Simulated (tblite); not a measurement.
**C4H3Cl (SMILES ClC1=CC=C1) at GFN1-xTB**

What is the vertical singlet–triplet gap of C4H3Cl at GFN1-xTB? 

Program for the calculation: tblite 0.8.0.

18 further runs of the same task are left out: 2 that didn't finish, 16 set aside as unsound or not needed.

## 1. The structure to begin with

C4H3Cl: 8 atoms, total charge 0, spin state singlet. SMILES: `ClC1=CC=C1`. The shape is that of a PBE0-D4/def2-TZVP optimisation.

Bond lengths: Cl1–C2 1.688 Å, C2–C3 1.328 Å, C3–C4 1.566 Å, C2–C5 1.564 Å, C4–C5 1.326 Å, C3–H6 1.079 Å, C4–H7 1.081 Å, C5–H8 1.079 Å. Some angles: Cl1–C2–C3 135.7°, Cl1–C2–C5 132.4°, C3–C2–C5 91.9°, C2–C3–C4 88.0°, C3–C4–C5 91.9°, C2–C5–C4 88.2°, C2–C3–H6 136.1°, C4–C3–H6 135.9°, C3–C4–H7 133.3°, C5–C4–H7 134.8°.

## 2. Energy and forces at GFN1-xTB

Input file geom.xyz:

```xyz
8

Cl    -1.472600    -0.605400     2.060600
C     -0.480100    -0.166300     0.767800
C      0.488500     0.720200     0.571400
C      0.596500     0.195400    -0.899700
C     -0.370800    -0.689800    -0.701700
H      0.985300     1.472600     1.163300
H      1.223500     0.463500    -1.738400
H     -0.878200    -1.447100    -1.278800
```

Input file xtb_job.py:

```python
"""GFN1-xTB energy and gradient"""
import json
import numpy as np
from tblite.interface import Calculator
from tblite.interface import symbols_to_numbers

symbols = list(map(str, np.loadtxt("geom.xyz", skiprows=2, usecols=0, dtype=str, ndmin=1)))
numbers = np.array(symbols_to_numbers(symbols))
positions = np.loadtxt("geom.xyz", skiprows=2, usecols=(1, 2, 3), ndmin=2) / 0.52917721

calculator = Calculator("GFN1-xTB", numbers, positions, charge=0, uhf=0)
calculator.set("verbosity", 0)
calculator.set("accuracy", 0.1)
calculator.add("spin-polarization", 1.0)
result = calculator.singlepoint()

print(f"total energy: {result.get('energy') * 2625.4996:.8f} kJ/mol")
eps = np.atleast_2d(result.get("orbital-energies")) * 27.211386
occ = np.atleast_2d(result.get("orbital-occupations"))
filled = occ.sum(axis=0) if eps.shape[0] == 1 else occ[0]
homo = np.nonzero(filled > 0.5)[0].max()
print("  MO   occupation   energy/eV")
for i in range(max(0, homo - 4), min(eps.shape[1], homo + 5)):
    print(f"{i + 1:4d} {filled[i]:10.4f} {eps[0, i]:12.4f}")
mu = result.get("dipole") * 2.541746
print(f"dipole: {np.linalg.norm(mu):.4f} D, components " + " ".join(f"{c:.4f}" for c in mu))
q = result.get("charges")
g = result.get("gradient")
print("atom     charge      dE/dx        dE/dy        dE/dz   (Eh/bohr)")
for i, s in enumerate(symbols):
    print(f"{s:<2}{i + 1:<3} {q[i]:9.4f} {g[i, 0]:12.7f} {g[i, 1]:12.7f} {g[i, 2]:12.7f}")
print(f"gradient norm {np.linalg.norm(g):.6f} Eh/bohr")
out = {k: np.asarray(result.get(k)).tolist() for k in ("energy", "gradient", "charges", "dipole", "orbital-energies", "orbital-occupations")}
out.update(symbols=symbols, positions=(positions * 0.529177210903).tolist())
json.dump(out, open("results.json", "w"))
```

The run is started by

```console
$ python xtb_job.py
```

Standard output:

```text
total energy: -37235.10551266 kJ/mol
  MO   occupation   energy/eV
   9     1.0000     -13.8165
  10     1.0000     -12.9304
  11     1.0000     -12.8858
  12     1.0000     -12.2445
  13     1.0000     -10.5948
  14     0.0000      -8.4683
  15     0.0000      -5.1797
  16     0.0000      -4.9379
  17     0.0000      -2.8771
dipole: 1.0969 D, components 0.5551 0.1550 -0.9333
atom     charge      dE/dx        dE/dy        dE/dz   (Eh/bohr)
Cl1     -0.0841    0.0007505    0.0005861   -0.0003692
C 2      0.1149    0.0056133    0.0063571    0.0015320
C 3     -0.0920   -0.0036569   -0.0002459    0.0079885
C 4     -0.0079   -0.0049250   -0.0052694   -0.0008243
C 5     -0.0602    0.0025077   -0.0004730   -0.0068020
H 6      0.0451    0.0000459    0.0010463    0.0023730
H 7      0.0394    0.0001902   -0.0007530   -0.0022216
H 8      0.0448   -0.0005256   -0.0012482   -0.0016763
gradient norm 0.016582 Eh/bohr
```

Wall time 0.35 s (1 thread of Intel Xeon at 2.50GHz (Skylake/Cascade Lake), shared host).

## 3. The triplet, same level

Input file job.py:

```python
# GFN1-xTB energy and gradient with ASE
import json
import numpy as np
from ase import Atoms
from ase.units import Bohr
from tblite.ase import TBLite
from ase.units import Debye

molecule = Atoms(["Cl", "C", "C", "C", "C", "H", "H", "H"], positions=Bohr * np.array([
    [-2.782811, -1.144040, 3.893970],
    [-0.907258, -0.314261, 1.450932],
    [0.923131, 1.360981, 1.079790],
    [1.127222, 0.369252, -1.700187],
    [-0.700710, -1.303533, -1.326021],
    [1.861947, 2.782811, 2.198318],
    [2.312080, 0.875888, -3.285100],
    [-1.659557, -2.734623, -2.416582],
]))
start = molecule.get_positions()

molecule.calc = TBLite(
    method="GFN1-xTB",
    charge=0,
    multiplicity=3,
    accuracy=0.1,
    spin_polarization=1.0,
    verbosity=0,
)
print(f"Energy: {molecule.get_potential_energy():.6f} eV")
print(f"Dipole: {np.linalg.norm(molecule.get_dipole_moment()) / Debye:.4f} D")
print("Charges:", np.round(molecule.get_charges(), 4))
print("Forces (eV/angstrom):")
for a, F in zip(molecule, molecule.get_forces()):
    print(f"{a.symbol:<2} {F[0]:11.6f} {F[1]:11.6f} {F[2]:11.6f}")
json.dump(dict(energy=molecule.get_potential_energy(), forces=molecule.get_forces().tolist(), dipole=molecule.get_dipole_moment().tolist(), charges=molecule.get_charges().tolist(),
               symbols=molecule.get_chemical_symbols(), start=start.tolist(), final=molecule.positions.tolist()), open("results.json", "w"))
```

The run is started by

```console
$ python job.py
```

Standard output:

```text
Energy: -384.060887 eV
Dipole: 0.8577 D
Charges: [-0.073   0.0894 -0.0498 -0.0399 -0.0523  0.0449  0.0377  0.0431]
Forces (eV/angstrom):
Cl    0.051971    0.062314    0.023478
C    -4.336598   -5.375642   -2.381709
C     4.413190    2.473729   -4.534154
C     4.156341    5.134571    2.244864
C    -4.306508   -2.377927    4.505327
H     0.006497   -0.030280   -0.086276
H    -0.009221    0.051496    0.141436
H     0.024327    0.061739    0.087035
```

It took 0.35 s on 1 thread of Intel Xeon at 2.50GHz (Skylake/Cascade Lake), shared host.

## 4. Results

At GFN1-xTB:

```
                                        quantity         value
                           singlet: total energy  -14.18210 Eh
                          singlet: dipole moment        1.10 D
                            singlet: HOMO energy     -10.59 eV
                            singlet: LUMO energy      -8.47 eV
                          singlet: HOMO–LUMO gap       2.13 eV
               singlet: largest force on an atom    0.452 eV/Å
                           triplet: total energy  -14.11398 Eh
                          triplet: dipole moment        0.86 D
               triplet: largest force on an atom    7.306 eV/Å
vertical energy of the triplet above the singlet      1.854 eV
```

What this shows: At this shape the triplet lies 1.85 eV (43 kcal/mol) above the singlet. The largest force (singlet) is 0.45 eV/Å: the shape isn't a stationary point for this species at this level.
